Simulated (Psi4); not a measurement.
**BNH3Cl (SMILES NBCl): BHLYP/aug-cc-pVDZ**

Aim: the vertical singlet–triplet gap of BNH3Cl at BHLYP/aug-cc-pVDZ, from 2 runs. 

The calculation is run with Psi4 1.11.

### Step 1. The structure to begin with

BNH3Cl has 6 atoms, charge 0, and is taken as a singlet. As SMILES, `NBCl`. The coordinates come from a PBE0-D4/def2-TZVP relaxation.

Bond lengths: N1–B2 1.383 Å, B2–Cl3 1.768 Å, N1–H4 1.005 Å, N1–H5 1.006 Å, B2–H6 1.191 Å. Angles: N1–B2–Cl3 119.7°, N1–B2–H6 121.5°, Cl3–B2–H6 118.8°, B2–N1–H4 122.2°, B2–N1–H5 123.2°, H4–N1–H5 114.7°.

### Step 2. Energy and forces at BHLYP/aug-cc-pVDZ

The input, bclh3n.xyz:

```xyz
6
BClH3N
N     -0.395600    -0.007800    -0.658000
B      0.369600    -0.158900     0.483700
Cl     0.529900     1.189300     1.616000
H     -0.511800    -0.749300    -1.326600
H     -0.878600     0.844500    -0.888200
H      0.928800    -1.181900     0.727100
```

The input, bclh3n_ase.py:

```python
import numpy as np
from ase.calculators.psi4 import Psi4
from ase.io import read

a = read('bclh3n.xyz')
calc = Psi4(atoms=a, method='bhhlyp', basis='aug-cc-pVDZ', memory='2200MB', num_threads=1, charge=0, multiplicity=1, label='calc')
calc.psi4.set_options({'puream': True, 'e_convergence': 1e-09, 'd_convergence': 1e-08, 'scf_type': 'pk', 'dft_radial_points': 99, 'dft_spherical_points': 590})
a.calc = calc

forces = a.get_forces()
print(f'energy: {a.get_potential_energy():.6f} eV')
print('forces / eV A^-1')
print(np.round(forces, 5))
```

On the command line:

```console
$ python bclh3n_ase.py
```

calc.dat, cut to the lines that bear on the results:

```text
[...]
  Running in c1 symmetry.
[...]
  Nuclear repulsion =   85.398153537645072
[...]
  Multiplicity = 1
[...]
  Nalpha       = 16
  Nbeta        = 16
[...]
    Number of basis functions: 100
[...]
   @RKS iter   1:  -541.46023283514660   -3.65306e-01   6.77896e-03 DIIS/ADIIS
[...]
   @RKS iter  11:  -541.66787424283132   -3.29692e-12   4.73648e-09 DIIS
[...]
    Orbital Energies [Eh]
    ---------------------
    Doubly Occupied:
       1A   -102.793756     2A    -14.825321     3A     -9.872718
       4A     -7.521804     5A     -7.517873     6A     -7.516978
       7A     -7.134348     8A     -1.015207     9A     -0.932441
      10A     -0.622401    11A     -0.606401    12A     -0.503944
      13A     -0.435630    14A     -0.416315    15A     -0.365004
      16A     -0.356311
[...]
  @RKS Final Energy:  -541.66787424283132
   => Energetics <=
    Nuclear Repulsion Energy =             85.3981535376450722
    One-Electron Energy =                -914.3901370793689694
    Two-Electron Energy =                 308.0985335345460499
    DFT Exchange-Correlation Energy =     -20.7744242356534805
    Empirical Dispersion Energy =           0.0000000000000000
    VV10 Nonlocal Energy =                  0.0000000000000000
    Total Energy =                       -541.6678742428313171
[...]
 Multipole Moments:
 ------------------------------------------------------------------------------------
     Multipole            Electronic (a.u.)      Nuclear  (a.u.)        Total (a.u.)
 ------------------------------------------------------------------------------------
 L = 1.  Multiply by 2.5417464519 to convert [e a0] to [Debye]
 Dipole X            :          1.0860193           -1.5168329           -0.4308137
 Dipole Y            :          2.2051946           -2.5325794           -0.3273848
 Dipole Z            :          3.1867639           -4.0964306           -0.9096667
 Magnitude           :                                                    1.0584303
[...]
  -Total Gradient:
     Atom            X                  Y                   Z
    ------   -----------------  -----------------  -----------------
       1        0.001738334942    -0.000506721465     0.002478382799
       2        0.000437128498     0.006227937411     0.004760688572
       3       -0.000559559896    -0.004563545115    -0.003872162795
       4       -0.000651601884    -0.002452237540    -0.002654235430
       5       -0.001803367478     0.002937734657    -0.001007111213
       6        0.000835597362    -0.001646846903     0.000286442729
[...]
```

The script printed:

```text
energy: -14739.533623 eV
forces / eV A^-1
[[-0.08939  0.02606 -0.12744]
 [-0.02248 -0.32025 -0.2448 ]
 [ 0.02877  0.23467  0.19911]
 [ 0.03351  0.1261   0.13649]
 [ 0.09273 -0.15106  0.05179]
 [-0.04297  0.08468 -0.01473]]
```

Wall time 44 s (1 thread of AMD EPYC 7R43 (Zen 3), shared host); peak memory 1 GiB.

### Step 3. The triplet at the same level

The input, job.inp:

```
memory 2200 MB

molecule geom {
  0 3
  N     -0.395600    -0.007800    -0.658000
  B      0.369600    -0.158900     0.483700
  Cl     0.529900     1.189300     1.616000
  H     -0.511800    -0.749300    -1.326600
  H     -0.878600     0.844500    -0.888200
  H      0.928800    -1.181900     0.727100
  symmetry c1
}

set basis aug-cc-pVDZ
set reference uks
set puream true
set e_convergence 1e-09
set d_convergence 1e-08
set scf_type pk
set dft_radial_points 99
set dft_spherical_points 590
set maxiter 100

result, w = gradient("bhhlyp", return_wfn=True)
oeprop(w, "LOWDIN_CHARGES", "MAYER_INDICES", "QUADRUPOLE")
```

On the command line:

```console
$ psi4 -n 1 job.inp job.out
```

job.out, cut to the lines that bear on the results:

```text
[...]
  Running in c1 symmetry.
[...]
  Nuclear repulsion =   85.398153537645072
[...]
  Multiplicity = 3
[...]
  Nalpha       = 17
  Nbeta        = 15
[...]
    Number of basis functions: 100
[...]
   @UKS iter   1:  -541.05552807014158    3.93984e-02   8.26022e-03 ADIIS/DIIS
[...]
   @UKS iter  20:  -541.40256181979828   -1.93268e-12   5.02439e-09 DIIS
[...]
   @S^2 Observed:                2.010107322E+00
[...]
    Orbital Energies [Eh]
    ---------------------
    Alpha Occupied:
       1A   -102.898571     2A    -14.785082     3A     -9.972207
       4A     -7.630792     5A     -7.616724     6A     -7.613674
       7A     -7.084364     8A     -1.027959     9A     -0.974598
      10A     -0.629488    11A     -0.585203    12A     -0.534430
      13A     -0.482894    14A     -0.470637    15A     -0.452923
      16A     -0.363934    17A     -0.110211
    Alpha Virtual:
      18A      0.009388    19A      0.025581    20A      0.028044
      21A      0.042651    22A      0.053847    23A      0.068479
      24A      0.080152    25A      0.105980    26A      0.115462
[...]
  @UKS Final Energy:  -541.40256181979828
   => Energetics <=
    Nuclear Repulsion Energy =             85.3981535376450722
    One-Electron Energy =                -913.2007967042814016
    Two-Electron Energy =                 307.1427673468219837
    DFT Exchange-Correlation Energy =     -20.7426859999839017
    Empirical Dispersion Energy =           0.0000000000000000
    VV10 Nonlocal Energy =                  0.0000000000000000
    Total Energy =                       -541.4025618197982794
  UHF NO Occupations:
  HONO-2 :   15  A 1.9972611
  HONO-1 :   16  A 1.0000000
[...]
  -Total Gradient:
     Atom            X                  Y                   Z
    ------   -----------------  -----------------  -----------------
       1        0.036632549268    -0.004891493488     0.056188204511
       2       -0.008482396191    -0.006619662541    -0.018074066727
       3       -0.009565510406    -0.001973098625    -0.016754658956
       4        0.000155568934    -0.006245268114    -0.003788695723
       5       -0.002743536515     0.007634327822     0.000494670502
       6       -0.016000276987     0.012091723062    -0.018073530520
[...]
```

Run time: 76 s. Hardware: 1 thread of AMD EPYC 7R43 (Zen 3), shared host; peak memory 0.99 GiB.

### Step 4. Summary of results

At BHLYP/aug-cc-pVDZ:

```
                                        quantity          value
                           singlet: total energy  -541.66787 Eh
                          singlet: dipole moment         2.69 D
                            singlet: HOMO energy       -9.70 eV
                            singlet: LUMO energy        0.08 eV
                          singlet: HOMO–LUMO gap        9.77 eV
               singlet: largest force on an atom     0.404 eV/Å
                           triplet: total energy  -541.40256 Eh
                          triplet: dipole moment         1.21 D
     triplet: HOMO energy (highest over α and β)       -3.00 eV
                                   triplet: ⟨S²⟩          2.010
               triplet: largest force on an atom     3.458 eV/Å
vertical energy of the triplet above the singlet       7.220 eV
```

At this shape the triplet lies 7.22 eV (166 kcal/mol) above the singlet. The largest force (singlet) is 0.40 eV/Å: the shape isn't a stationary point for this species at this level.
